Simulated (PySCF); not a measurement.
# One shape, several levels: doublet CH5FSi−

We compute a comparison of 6 runs (UHF/STO-3G, UHF/3-21G, UB3LYP/6-31G*, U-wB97M-V/6-311+G**, UB2PLYP/6-311+G**, USCS-MP2/6-311+G**) of doublet CH5FSi−. Input form: a Python script.

The results are computed with PySCF 2.14.0.

1 further run of the same task is left out (set aside as unsound or not needed).

### 1 The structure to begin with

CH5FSi− has 8 atoms, charge -1, and is taken as a doublet. SMILES of the parent species: `C[SiH2]F`. The shape is that of a PBE0-D4/def2-TZVP optimisation. That shape belongs to the parent species and isn't relaxed for this state.

Bond lengths: C1–Si2 1.853 Å, Si2–F3 1.604 Å, C1–H4 1.092 Å, C1–H5 1.094 Å, C1–H6 1.092 Å, Si2–H7 1.485 Å, Si2–H8 1.485 Å. Some angles: C1–Si2–F3 109.4°, C1–Si2–H7 111.5°, C1–Si2–H8 111.5°, F3–Si2–H7 107.3°, F3–Si2–H8 107.3°, Si2–C1–H4 111.0°, Si2–C1–H5 110.1°, Si2–C1–H6 111.1°, H7–Si2–H8 109.7°, H4–C1–H5 108.1°.

### 2 The energy at UHF/STO-3G (run 1)

input.xyz reads:

```xyz
8

C     -0.521400     0.700300    -0.437000
Si     0.448400    -0.642000     0.395200
F      1.946500    -0.649600    -0.178800
H     -0.562400     0.542500    -1.517100
H     -1.546700     0.713200    -0.056500
H     -0.077200     1.680300    -0.248400
H      0.538700    -0.420800     1.860700
H     -0.133700    -1.981200     0.126000
```

job.py reads:

```python
from pyscf import gto

system = gto.M(
    atom='input.xyz',
    verbose=4,
    max_memory=1860,
    charge=-1,
    basis='sto-3g',
    spin=1,
)

mf = system.UHF()
mf.conv_tol = 1e-10
mf.kernel()
if not mf.converged:
    mf = mf.newton().run(mf.mo_coeff, mf.mo_occ)

e_final = mf.e_tot
print('Final energy', e_final)
```

The run is started by

```
$ OMP_NUM_THREADS=1 python job.py
```

The log of the run:

```text
PySCF version 2.14.0

[... 124 lines left out ...]
converged SCF energy = -423.502000604937  <S^2> = 0.75402409  2S+1 = 2.00402
Final energy -423.50200060493654
```

Run time: 0.85 s. Hardware: 1 thread of Arm Neoverse V1, shared host; peak memory 0.12 GiB.

### 3 The energy at UHF/3-21G (run 2)

calc.py reads:

```python
from pyscf import gto, scf

mol = gto.M(
    atom='''
C     -0.521400     0.700300    -0.437000
Si     0.448400    -0.642000     0.395200
F      1.946500    -0.649600    -0.178800
H     -0.562400     0.542500    -1.517100
H     -1.546700     0.713200    -0.056500
H     -0.077200     1.680300    -0.248400
H      0.538700    -0.420800     1.860700
H     -0.133700    -1.981200     0.126000
''',
    charge=-1,
    verbose=3,
    basis='3-21g',
    spin=1,
    max_memory=1860,
)

hf = scf.UHF(mol)
hf.conv_tol = 1e-10
hf.kernel()
if not hf.converged:
    hf = hf.newton().run(hf.mo_coeff, hf.mo_occ)

e_final = hf.e_tot
print('Final energy', e_final)
```

The run is started by

```
$ OMP_NUM_THREADS=1 python calc.py
```

The log of the run:

```text
converged SCF energy = -426.755623186369  <S^2> = 0.75684611  2S+1 = 2.0068344
Final energy -426.75562318636906
```

Run time: 0.76 s. Hardware: 1 thread of Arm Neoverse V1, shared host; peak memory 0.1 GiB.

Runs 3 to 5 aren't shown in full; the table further down has their settings and results.

### 4 A single-point energy at USCS-MP2/6-311+G(d,p) (run 6)

calc.py reads:

```python
from pyscf import gto, scf, mp

mol = gto.M(
    atom='''
C     -0.985303     1.323375    -0.825810
Si     0.847353    -1.213204     0.746820
F      3.678352    -1.227566    -0.337883
H     -1.062782     1.025176    -2.866904
H     -2.922839     1.347753    -0.106770
H     -0.145887     3.175307    -0.469408
H      1.017995    -0.795197     3.516213
H     -0.252656    -3.743925     0.238105
''',
    charge=-1,
    unit='bohr',
    spin=1,
    verbose=3,
    max_memory=1860,
    basis='6-311+g**',
)

mf = scf.UHF(mol)
mf.conv_tol = 1e-10
mf.kernel()
if not mf.converged:
    mf = mf.newton().run(mf.mo_coeff, mf.mo_occ)

pt = mp.MP2(mf, frozen=7).run()
e_final = mf.e_tot + 1.2 * pt.e_corr_os + pt.e_corr_ss / 3
print(f'total energy: {e_final:.8f} hartree')
```

The run is started by

```
$ OMP_NUM_THREADS=1 python calc.py
```

The log of the run:

```text
converged SCF energy = -429.193855037447  <S^2> = 0.75046264  2S+1 = 2.0004626
E(UMP2) = -429.669142060904  E_corr = -0.475287023456933
E(SCS-UMP2) = -429.667863239972  E_corr = -0.474008202524908
total energy: -429.66786324 hartree
```

Run time: 11 s. Hardware: 1 thread of Arm Neoverse V1, shared host; peak memory 0.28 GiB.

### 5 All runs side by side

```
run                                level  integration grid  nlc grid  energy (Eh)  HOMO energy (eV)  LUMO energy (eV)   ⟨S²⟩  wall time
  1                           UHF/STO-3G                 –         –  -423.502001             12.29             21.31  0.754     0.85 s
  2                            UHF/3-21G                 –         –  -426.755623              4.12             11.29  0.757     0.76 s
  3  UB3LYP/6-31G* (spherical functions)                 5         –  -430.402949              5.03              6.92  0.751       21 s
  4                  U-wB97M-V/6-311+G**                 5         1  -430.423430              1.73              4.08  0.750    5.2 min
  5                    UB2PLYP/6-311+G**                 5         –  -430.264429              2.26              3.43  0.750       81 s
  6                   USCS-MP2/6-311+G**                 –         –  -429.667863              1.91              4.13  0.750       11 s
```

### 6 Results

| quantity | value |
| --- | --- |
| run 6: total energy | -429.66786 Eh |
| run 6: HOMO energy (Hartree–Fock orbitals) (highest over α and β) | 1.91 eV |
| run 6: LUMO energy (Hartree–Fock orbitals) (lowest over α and β) | 4.13 eV |
| run 6: correlation energy (7 core orbitals frozen) | -474.0 mEh |
| run 6: ⟨S²⟩ of the reference determinant | 0.750 |

What this shows: Totals of different functionals can't be ranked against each other. In runs 1, 2, 3, 4, 5, 6 the HOMO lies above zero, so the outermost electron may be held by the basis alone. In run 1 the basis is minimal, so the values are rough. All runs together took 7.1 min, the longest 5.2 min.
